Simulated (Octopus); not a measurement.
# C2H2O (ethenone) at SVWN5 (scalar, in the pseudopotentials, pseudodojo_pbe potentials, pseudopotentials pseudodojo_pbe, grid spacing 0.15 angstrom)

Aim: the vertical ionisation energy of C2H2O (ethenone) at SVWN5 (scalar, in the pseudopotentials, pseudodojo_pbe potentials, pseudopotentials pseudodojo_pbe, grid spacing 0.15 angstrom), from 2 runs. 

Program for the calculation: Octopus 16.4.

4 further runs of the same task are left out: 2 that didn't finish, 2 set aside as unsound or not needed.

**1. Starting point**

C2H2O: 5 atoms, total charge 0, spin state singlet. SMILES: `C=C=O`. The shape is that of a PBE0-D4/def2-TZVP optimisation.

Bond lengths: C1–C2 1.307 Å, C2–O3 1.156 Å, C1–H4 1.080 Å, C1–H5 1.080 Å. Angles: C1–C2–O3 180.0°, C2–C1–H4 119.5°, C2–C1–H5 119.5°, H4–C1–H5 121.1°.

**2. Energy and gradient at SVWN5 (scalar, in the pseudopotentials, pseudodojo_pbe potentials, pseudopotentials pseudodojo_pbe, grid spacing 0.15 angstrom)**

Input file geometry.xyz:

```xyz
5

C     -0.371780     0.293740    -0.262420
C      0.525320    -0.415060     0.370780
O      1.319020    -1.042260     0.930980
H     -1.214080    -0.202560    -0.720820
H     -0.258480     1.366140    -0.318520
```

The run is started by

```sh
$ OMP_NUM_THREADS=1 octopus > gs.log
```

The log of the run:

```text
Version                : 16.4
************************** Calculation Mode **************************
Input: [CalculationMode = gs]
Input: [SpinComponents = unpolarized]
******************************* Space ********************************
Octopus will run in 3 dimension(s).
Octopus will treat the system as periodic in 0 dimension(s).
Input: [AllElectronType = no]
Input: [PseudopotentialSet = pseudodojo_pbe]
Reading Coordinates from geometry.xyz
****************************** Species *******************************
  Species 'C'
    type             : pseudopotential
    file format      : UPF2
    valence charge   : 4.0
    atomic number    :   6
    form on file     : kleinman-bylander
    lmax             : 1
    llocal           : -1
    projectors per l : 2
    total projectors : 4
    application form : kleinman-bylander
    orbitals         :  4
    bound orbitals   :  4
  Species 'O'
    type             : pseudopotential
    file format      : UPF2
    valence charge   : 6.0
    atomic number    :   8
    form on file     : kleinman-bylander
    lmax             : 2
    llocal           : -1
    projectors per l : 2
    total projectors : 6
    application form : kleinman-bylander
    orbitals         :  4
    bound orbitals   :  4
  Species 'H'
    type             : pseudopotential
    file format      : UPF2
[... 33 lines left out ...]
** Warning:
[... 51 lines left out ...]
** Warning:
[... 32 lines left out ...]
Converged eigenvectors: 0
#  State  Eigenvalue [eV]  Occupation    Error
[... 9 lines left out ...]
Converged eigenvectors: 0
#  State  Eigenvalue [eV]  Occupation    Error
[... 49 lines left out ...]
Converged eigenvectors: 0
#  State  Eigenvalue [eV]  Occupation    Error
[... 9 lines left out ...]
Converged eigenvectors: 0
#  State  Eigenvalue [eV]  Occupation    Error
[... 6 lines left out ...]
Info: SCF converged in   17 iterations
** Warning:
**   Some of the states are not fully converged!
[... 1 line left out ...]
Octopus emitted 3 warnings.
```

It took 40 s on 1 thread of Intel Xeon Platinum 8375C at 2.90GHz (Ice Lake), shared host; peak memory 0.23 GiB.

**3. The doublet cation at the same level**

geometry.xyz is that of step 2.

The run is started by

```sh
$ OMP_NUM_THREADS=1 octopus > gs.log
```

The log of the run:

```text
Version                : 16.4
************************** Calculation Mode **************************
Input: [CalculationMode = gs]
Input: [SpinComponents = polarized]
******************************* Space ********************************
Octopus will run in 3 dimension(s).
Octopus will treat the system as periodic in 0 dimension(s).
Input: [AllElectronType = no]
Input: [PseudopotentialSet = pseudodojo_pbe]
Reading Coordinates from geometry.xyz
****************************** Species *******************************
  Species 'C'
    type             : pseudopotential
    file format      : UPF2
    valence charge   : 4.0
    atomic number    :   6
    form on file     : kleinman-bylander
    lmax             : 1
    llocal           : -1
    projectors per l : 2
    total projectors : 4
    application form : kleinman-bylander
    orbitals         :  4
    bound orbitals   :  4
  Species 'O'
    type             : pseudopotential
    file format      : UPF2
    valence charge   : 6.0
    atomic number    :   8
    form on file     : kleinman-bylander
    lmax             : 2
    llocal           : -1
    projectors per l : 2
    total projectors : 6
    application form : kleinman-bylander
    orbitals         :  4
    bound orbitals   :  4
  Species 'H'
    type             : pseudopotential
    file format      : UPF2
[... 33 lines left out ...]
** Warning:
[... 51 lines left out ...]
** Warning:
[... 42 lines left out ...]
Converged eigenvectors: 0
#  State  Spin  Eigenvalue [eV]  Occupation    Error
[... 18 lines left out ...]
Converged eigenvectors: 0
#  State  Spin  Eigenvalue [eV]  Occupation    Error
[... 61 lines left out ...]
Converged eigenvectors: 0
#  State  Spin  Eigenvalue [eV]  Occupation    Error
      1    up      -36.907026    1.000000   ( 3.7E-06)
      1    dn      -36.587289    1.000000   ( 4.2E-06)
      2    up      -28.732486    1.000000   ( 4.2E-06)
[... 12 lines of this table left out ...]
      8    dn      -13.987907    0.000000   ( 2.1E-06)
                                                                 ^
Total Magnetic Moment:
 mz =   1.000000
Local Magnetic Moments (sphere radius [A] =   0.540):
 Ion                    mz
   1         C       0.166749
   2         C       0.005390
   3         O       0.156959
   4         H      -0.004397
   5         H      -0.004467
*********************** SCF CYCLE ITER #   18 ************************
 etot  = -7.94085723E+02 abs_ev   =  3.07E-04 rel_ev   =  8.88E-07
 ediff =        2.53E-05 abs_dens =  1.14E-05 rel_dens =  7.63E-07
Converged eigenvectors: 0
#  State  Spin  Eigenvalue [eV]  Occupation    Error
      1    up      -36.907011    1.000000   ( 3.0E-06)
      1    dn      -36.587262    1.000000   ( 5.7E-07)
      2    up      -28.732469    1.000000   ( 7.7E-07)
[... 12 lines of this table left out ...]
      8    dn      -13.987895    0.000000   ( 1.8E-06)
                                                                 ^
Total Magnetic Moment:
 mz =   1.000000
Local Magnetic Moments (sphere radius [A] =   0.540):
 Ion                    mz
   1         C       0.166749
   2         C       0.005390
   3         O       0.156959
   4         H      -0.004396
   5         H      -0.004467
Info: SCF converged in   18 iterations
** Warning:
**   Some of the states are not fully converged!
Info: Number of matrix-vector products:       3927
Octopus emitted 3 warnings.
```

It took 69 s on 1 thread of Intel Xeon Platinum 8375C at 2.90GHz (Ice Lake), shared host; peak memory 0.3 GiB.

**4. Summary of results**

Level: SVWN5 (scalar, in the pseudopotentials, pseudodojo_pbe potentials, pseudopotentials pseudodojo_pbe, grid spacing 0.15 angstrom).

```
                                          quantity         value
                       singlet C2H2O: total energy  -29.54897 Eh
                      singlet C2H2O: dipole moment        1.44 D
                        singlet C2H2O: HOMO energy      -6.04 eV
           singlet C2H2O: largest force on an atom    1.025 eV/Å
                      doublet cation: total energy  -29.18211 Eh
doublet cation: HOMO energy (highest over α and β)     -15.25 eV
          doublet cation: largest force on an atom    4.963 eV/Å
vertical ionisation energy (to the doublet cation)      9.983 eV
```

**Reading.** Removing an electron at fixed nuclei costs 9.98 eV (963 kJ/mol). The largest force (singlet C2H2O) is 1.03 eV/Å: the shape isn't a stationary point for this species at this level. −ε(HOMO) before ionisation, 6.04 eV, is 3.94 eV below this ionisation energy.
